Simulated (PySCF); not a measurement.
PySCF input (CCSD(T)/cc-pVDZ):

```python
from pyscf import gto, scf, mp, cc as ccmod

mol = gto.M(
    atom='''
    C    -0.04018470    1.15654088    0.00773656
    S    -0.05235919   -0.66642908   -0.00484680
    H     1.27920297   -0.84038919    0.00081397
    H    -1.08380254    1.46636619    0.00449144
    H     0.43713012    1.54268855    0.90584820
    H     0.44632472    1.55495443   -0.88002423
    ''',
    basis='cc-pvdz',
    charge=0,
    spin=0,
    verbose=4,
)

mf = scf.RHF(mol)
mf.conv_tol = 1e-10
mf.max_cycle = 100
mf.kernel()
mp2 = mp.MP2(mf, frozen=6).run()
cc = ccmod.CCSD(mf, frozen=6)
cc.max_cycle = 100
cc.kernel()
et = cc.ccsd_t()
print(f'E(CCSD(T)) = {cc.e_tot + et:.9f}')
```

Output:

```
PySCF version 2.14.0

[INPUT] verbose = 4
[INPUT] num. atoms = 6
[INPUT] num. electrons = 26
[INPUT] charge = 0
[INPUT] spin (= nelec alpha-beta = 2S) = 0
[INPUT] symmetry False subgroup None
[INPUT] Mole.unit = angstrom
[INPUT] Symbol           X                Y                Z      unit          X                Y                Z       unit  Magmom
[INPUT]  1 C     -0.040184700000   1.156540880000   0.007736560000 AA   -0.075938077398   2.185545515063   0.014619979546 Bohr   0.0
[INPUT]  2 S     -0.052359190000  -0.666429080000  -0.004846800000 AA   -0.098944529204  -1.259368442646  -0.009159124581 Bohr   0.0
[INPUT]  3 H      1.279202970000  -0.840389190000   0.000813970000 AA    2.417343271030  -1.588105407145   0.001538180374 Bohr   0.0
[INPUT]  4 H     -1.083802540000   1.466366190000   0.004491440000 AA   -2.048089973708   2.771030497422   0.008487591505 Bohr   0.0
[INPUT]  5 H      0.437130120000   1.542688550000   0.905848200000 AA    0.826056207598   2.915258855002   1.711805008430 Bohr   0.0
[INPUT]  6 H      0.446324720000   1.554954430000  -0.880024230000 AA    0.843431483423   2.938438008879  -1.663004777681 Bohr   0.0

nuclear repulsion = 56.2162148913771
number of shells = 22
number of NR pGTOs = 95
number of NR cGTOs = 52
basis = cc-pvdz
ecp = {}

******** <class 'pyscf.scf.hf.RHF'> ********
method = RHF
initial guess = minao
damping factor = 0
level_shift factor = 0
DIIS = <class 'pyscf.scf.diis.CDIIS'>
diis_start_cycle = 1
diis_space = 8
diis_damp = 0
SCF conv_tol = 1e-10
SCF conv_tol_grad = None
SCF max_cycles = 100
direct_scf = True
direct_scf_tol = 1e-13
Set gradient conv threshold to 1e-05
Initial guess from minao.
init E= -437.725046397315
  HOMO = -0.275766468512916  LUMO = 0.0763807475010538  gap/eV = 9.58241
cycle= 1 E= -437.696622049321  delta_E= 0.0284  |g|= 0.269  |ddm|= 1.94
  HOMO = -0.343591124046686  LUMO = 0.14460669070207  gap/eV = 13.28454
cycle= 2 E= -437.721626106444  delta_E= -0.025  |g|= 0.114  |ddm|= 0.326
  HOMO = -0.353020782530103  LUMO = 0.155256768630086  gap/eV = 13.83094
cycle= 3 E= -437.725164436928  delta_E= -0.00354  |g|= 0.0278  |ddm|= 0.0914
  HOMO = -0.353539801608703  LUMO = 0.157410845605346  gap/eV = 13.90368
cycle= 4 E= -437.72555726451  delta_E= -0.000393  |g|= 0.00589  |ddm|= 0.0367
  HOMO = -0.353144768051062  LUMO = 0.157731155082094  gap/eV = 13.90164
cycle= 5 E= -437.725576645088  delta_E= -1.94e-05  |g|= 0.0017  |ddm|= 0.00842
  HOMO = -0.353631828191674  LUMO = 0.157620137734257  gap/eV = 13.91187
cycle= 6 E= -437.725578706681  delta_E= -2.06e-06  |g|= 0.000408  |ddm|= 0.00348
  HOMO = -0.353639619968038  LUMO = 0.157648227777757  gap/eV = 13.91285
cycle= 7 E= -437.725578830927  delta_E= -1.24e-07  |g|= 9.21e-05  |ddm|= 0.000914
  HOMO = -0.353674481192658  LUMO = 0.157641764893647  gap/eV = 13.91362
cycle= 8 E= -437.725578837195  delta_E= -6.27e-09  |g|= 2.28e-05  |ddm|= 0.000207
  HOMO = -0.353670717299367  LUMO = 0.157643625718439  gap/eV = 13.91357
cycle= 9 E= -437.725578837585  delta_E= -3.89e-10  |g|= 5.7e-06  |ddm|= 4.64e-05
  HOMO = -0.353672096801256  LUMO = 0.15764322683795  gap/eV = 13.91360
cycle= 10 E= -437.725578837611  delta_E= -2.67e-11  |g|= 1.02e-06  |ddm|= 1.4e-05
  HOMO = -0.353671909221308  LUMO = 0.157643267823264  gap/eV = 13.91359
Extra cycle  E= -437.725578837612  delta_E= -6.25e-13  |g|= 4.35e-07  |ddm|= 2.07e-06
converged SCF energy = -437.725578837612

******** <class 'pyscf.mp.mp2.RMP2'> ********
nocc = 7, nmo = 46
frozen orbitals 6
E(RMP2) = -438.011439161985  E_corr = -0.285860324372578
E(SCS-RMP2) = -438.013503665149  E_corr = -0.287924827537443
E_corr(same-spin) = -0.0635856481265192
E_corr(oppo-spin) = -0.222274676246059

******** <class 'pyscf.cc.ccsd.CCSD'> ********
CC2 = 0
CCSD nocc = 7, nmo = 46
frozen orbitals 6
max_cycle = 100
direct = 0
conv_tol = 1e-07
conv_tol_normt = 1e-05
diis_space = 6
diis_start_cycle = 0
diis_start_energy_diff = 1e+09
Init t2, MP2 energy = -438.011439160024  E_corr(MP2) -0.285860322412411
Init E_corr(CCSD) = -0.285860322412521
cycle = 1  E_corr(CCSD) = -0.311003742877801  dE = -0.0251434205  norm(t1,t2) = 0.0409182
cycle = 2  E_corr(CCSD) = -0.318073456794002  dE = -0.00706971392  norm(t1,t2) = 0.0132842
cycle = 3  E_corr(CCSD) = -0.320815652032886  dE = -0.00274219524  norm(t1,t2) = 0.00514707
cycle = 4  E_corr(CCSD) = -0.321013502952924  dE = -0.00019785092  norm(t1,t2) = 0.000931412
cycle = 5  E_corr(CCSD) = -0.320959782980504  dE = 5.37199724e-05  norm(t1,t2) = 0.000321784
cycle = 6  E_corr(CCSD) = -0.320960722699877  dE = -9.39719373e-07  norm(t1,t2) = 7.70031e-05
cycle = 7  E_corr(CCSD) = -0.320962930581537  dE = -2.20788166e-06  norm(t1,t2) = 2.54935e-05
cycle = 8  E_corr(CCSD) = -0.320962716222323  dE = 2.14359214e-07  norm(t1,t2) = 8.20981e-06
cycle = 9  E_corr(CCSD) = -0.320962462832065  dE = 2.53390258e-07  norm(t1,t2) = 2.88314e-06
cycle = 10  E_corr(CCSD) = -0.320962380839107  dE = 8.19929578e-08  norm(t1,t2) = 6.21902e-07
CCSD converged
E(CCSD) = -438.0465412184511  E_corr = -0.3209623808391073
CCSD(T) correction = -0.00819080055789188
E(CCSD(T)) = -438.054732019
```
